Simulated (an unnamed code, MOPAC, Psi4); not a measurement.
Gas-phase reaction in SMILES: CO[C]=O -> [CH2]C(=O)O

Wanted: isomerisation energy (enthalpy at 298 K), in kcal/mol. Terms: non-relativistic; frozen cores in correlated levels; open shells spin-unrestricted; no spin-orbit coupling; no dispersion term unless named; 6-31G* and kin with 6d, 5d where marked. Basis-set limits of correlation are two-point, X^-3; Hartree-Fock from the larger set. [CCSD(T)-MP2]/basis is that difference in the basis named. First-principles rows: single points at B3LYP-D3(BJ) geometries (unnamed code), with unscaled harmonic terms from B3LYP/6-31G* at its own minima. Semi-empirical rows: MOPAC heats of formation at their own minima for 298 K.

| species | coefficient | E at wB97X-D/6-31G* (Psi4), Eh | E at wB97X-V/def2-TZVPD (unnamed code), Eh | H(298 K) - E, kcal/mol | heat of formation at PM6 (MOPAC), kcal/mol |
|---|---|---|---|---|---|
| CO[C]=O | -1 | -228.32064 | -228.41899 | 34.52 | -58.75 |
| [CH2]C(=O)O | +1 | -228.34224 | -228.44469 | 33.58 | -62.90 |

Coupled cluster (unnamed code) is a level with limits of its own, used here on species with T1 under 0.025 (0.045 for open shells) and stable references: RI-MP2/CBS(cc-pVTZ,cc-pVQZ)+[CCSD(T)-MP2]/cc-pVTZ. Value to compare with, RI-MP2/CBS(cc-pVTZ,cc-pVQZ)+[CCSD(T)-MP2]/cc-pVTZ (unnamed code): -18.1 kcal/mol. 1 Eh = 627.5095 kcal/mol.

Task: Work the quantity out at each level, and compare with RI-MP2/CBS(cc-pVTZ,cc-pVQZ)+[CCSD(T)-MP2]/cc-pVTZ (unnamed code).

Result: 
- wB97X-D/6-31G*: the sum of coefficient times E is -0.02160 Eh, or -13.55 kcal/mol; the thermal terms add -0.94. Result: -14.5 kcal/mol. Its difference against RI-MP2/CBS(cc-pVTZ,cc-pVQZ)+[CCSD(T)-MP2]/cc-pVTZ (unnamed code) is 3.6 kcal/mol.
- wB97X-V/def2-TZVPD: the sum of coefficient times E is -0.02570 Eh, or -16.13 kcal/mol; the thermal terms add -0.94. Result: -17.1 kcal/mol. Its difference against RI-MP2/CBS(cc-pVTZ,cc-pVQZ)+[CCSD(T)-MP2]/cc-pVTZ (unnamed code) is 1.0 kcal/mol.
- PM6: the sum of coefficient times heat of formation is -4.15 kcal/mol; it needs no thermal term. Its difference against RI-MP2/CBS(cc-pVTZ,cc-pVQZ)+[CCSD(T)-MP2]/cc-pVTZ (unnamed code) is 14.0 kcal/mol.
